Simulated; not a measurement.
LuBrO in space group P4/nmm (No. 129; Lu on 2c, Br on 2c, O on 2b), PBE+D3(BJ) (plane waves, PAW). The conduction-band minimum lies on the Γ–Z line, 19 % of the way from Γ, with 2 equivalent valleys. Second derivatives d²E/dk² of the lowest band at one valley (eV·Å²), along Cartesian directions:

| direction | d²E/dk² |
|---|---|
| [100] | 21.65 |
| [010] | 21.65 |
| [001] | 8.959 |
| [110] | 21.65 |
| [101] | 15.32 |
| [011] | 15.32 |

Question: Find the principal effective masses, the density-of-states mass and the conductivity mass.

Answer: Off-diagonal terms follow from H_xy = H[110] − (H_xx + H_yy)/2, and m*/mₑ = 7.620 eV·Å² over each eigenvalue: 0.35, 0.35, 0.85. One valley's DOS mass (m₁m₂m₃)^(1/3) = 0.47, conductivity mass 3/(Σ 1/mᵢ) = 0.44 mₑ.

Question: What effective density of states Nc follows at 300 K for parabolic valleys?

Answer: Nc = 2.509e19 × 2 × (0.47)^(3/2) ≈ 1.6e19 cm⁻³.

Question: With the computed static dielectric constant 15.9 (mean of the diagonal), estimate a hydrogenic donor's binding energy and radius.

Answer: E = 13.606 eV × 0.44/15.9² ≈ 24 meV; a = 0.529 Å × ε/m* ≈ 19 Å. Semilocal masses tend to be too small where the gap is.

A phase with this formula and space group has been measured at room temperature (as given in COD 2214421: Acta Crystallographica Section E 63, i156 (2007)). Symmetry was held in the PBE+D3(BJ) relaxation; of distortions, only those at the zone centre were tested. Spin–orbit coupling is left out wherever it is not named.

Potentials: the later of the program's two PAW sets.
